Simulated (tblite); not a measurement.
CHO (SMILES [CH-]=O), charge -1, singlet, at the geometry of the source list; tblite with IPEA1-xTB.

Here is a job for tblite.
```
$ tblite run mol.xyz --method ipea1 --charge -1 --spin 0 --json tblite.json --no-restart

# file mol.xyz
3

O      0.00000000     0.31146300     1.00926000
C      0.00000000     0.31146300    -0.21085500
H      0.00000000    -0.62292700    -0.79840500
```

The log (banner, timings and long lists left out):

```
xTB calculator
 | screened Coulomb repulsion
 | Coulomb electrostatics
 |  * isotropic Klopman-Ohno-Mataga-Nishimoto electrostatics
 |  * onsite third-order electrostatics
 | DFT-D3(BJ) dispersion correction

halogen bonding energy    0.0000000000000E+00 Eh
repulsion energy          6.4871125085540E-02 Eh
dispersion energy        -2.6248619169872E-04 Eh
number of electrons       1.2000000000000E+01 e
integral cutoff           4.0000000000000E+01 bohr

------------------------------------------------------------
  cycle        total energy    energy error   density error
------------------------------------------------------------
      1     -7.479410810875  -7.5440194E+00   5.0032692E-01
      2     -7.436768862294   4.2641949E-02   5.4111033E-01
      3     -7.724524795364  -2.8775593E-01   2.3017729E-01
      4     -7.727688322943  -3.1635276E-03   1.9860559E-02
      5     -7.728124077446  -4.3575450E-04   1.4666207E-03
      6     -7.728126254570  -2.1771238E-06   5.0602006E-04
      7     -7.728126109911   1.4465865E-07   2.8097994E-04
      8     -7.728126296409  -1.8649821E-07   2.7384246E-05
      9     -7.728126296854  -4.4518966E-10   1.5753183E-05
------------------------------------------------------------

electronic energy        -7.7927349357483E+00 Eh
total energy             -7.7281262968545E+00 Eh

Post processing:
 | Mayer-Wiberg bond orders

[Info] JSON dump of results written to 'tblite.json'
```
